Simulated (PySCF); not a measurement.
Core-level binding energies of N-methylpropionamide

Compound: N-methylpropionamide, C4H9NO.
Atom-mapped SMILES: `[CH3:1][CH2:2][C:3](=[O:4])[NH:5][CH3:6]`

Method: PySCF, delta-SCF UKS SCAN, pcX-2 on the ionised atom, pcseg-1 elsewhere, spin-free X2C. Each binding energy is the total energy of the core-ionised species, with the hole localised on one atom, minus that of the ground state; both are solved self-consistently, so orbital relaxation is included.

Problem. What binding energy does each computed site have?

Solution. 
```
atom(s)                    environment  level  binding energy (eV)  above the level's lowest (eV)  count
     O4                   amide oxygen   O 1s               536.71                           0.00      1
     N5                 amide nitrogen   N 1s               405.68                           0.00      1
     C3          amide carbonyl carbon   C 1s               293.34                          +2.88      1
     C6                N-methyl carbon   C 1s               291.77                          +1.31      1
     C2  sp3 carbon next to a carbonyl   C 1s               290.83                          +0.37      1
     C1                  methyl carbon   C 1s               290.46                           0.00      1
```

The listed C 1s values span 2.88 eV, from C1 (bonded to C and 3 H) to C3 (bonded to O (double bond), N and C). The widest gap between neighbouring values is 1.57 eV, between 291.77 and 293.34 eV.

Problem. What is the longest wavelength that can ionise C 1s of C3 vertically?

Solution. λ = hc/E = 12398.42 eV Å / 293.34 eV = 42.266 Å.

Isolated species at its GFN2-xTB geometry (one conformer only).

Time: 53 s wall. Hardware: an Arm Neoverse V1 with one thread (shared host).

Conformer computed: `[CH3:1][CH2:2][C:3](=[O:4])[NH:5][CH3:6]`: C1–C2–C3–O4 0°, C2–C3–N5–C6 180°.
